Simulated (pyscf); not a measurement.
**Routes from `[OH][PH][OH]` + `[SiH2]` [singlet]**

Candidate steps break at most two bonds and form at most two. Each was searched with GFN2-xTB (tblite) first. Optimised with ωB97X-D3(BJ)/def2-SVP in PySCF. Correlated levels are frozen-core, on RHF or UHF. ΔMP2 is the change of the MP2 total energy from the triple- to the quadruple-zeta basis. Energies: CCSD(T)/def2-TZVPP + ΔMP2(QZVPP), kcal/mol, from the separated reactants, singlet surface.

```tsv
products	type	ΔE‡	ΔE	ν‡ (cm⁻¹)
HO–SiH₂–PH–OH	insertion	2.7	-67.8	440i
HO–PH–O–SiH₃	insertion	5.0	-78.3	1569i
```

Row 1: On the reactant side the descent ends in an adduct with a O–Si contact, 24.3 kcal/mol under the separated species and 21.7 kcal/mol under the saddle at ωB97X-D3(BJ)/def2-TZVP. Row 2: On the reactant side the descent ends in an adduct with a O–Si contact, 18.4 kcal/mol under the separated species and 19.9 kcal/mol under the saddle at ωB97X-D3(BJ)/def2-TZVP. 

Plain bond fissions and candidates not yet searched are not listed, and one of them may be faster. Each barrier is that of the saddle found; lower ones may exist. The CCSD(T) − MP2 part came from the unnamed code, without density fitting, on the same reference.
